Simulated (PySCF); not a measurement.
Job for PySCF: R-B3LYP/6-31G* on FHO (SMILES OF), a point of a bond scan (R = 2.144 Å).

```python
from pyscf import gto, scf, dft, mp
from pyscf.data.elements import chemcore

mol = gto.M(
    atom='''
    O    -0.59212445    0.38933346    0.00000000
    F     1.28316927   -0.65024124    0.00000000
    H    -1.18564668   -0.38122069    0.00000000
    ''',
    basis='6-31g*',
    cart=True,
    charge=0, spin=0, verbose=3, max_memory=1800)
mf = dft.RKS(mol, xc='b3lyp')
mf.conv_tol = 1e-8
mf.max_cycle = 100
mf.kernel()
if not mf.converged:
    mf = mf.newton().run(mf.mo_coeff, mf.mo_occ)
```

### Question
Give the final energy of this run.

### Answer
-175.4237 hartree.
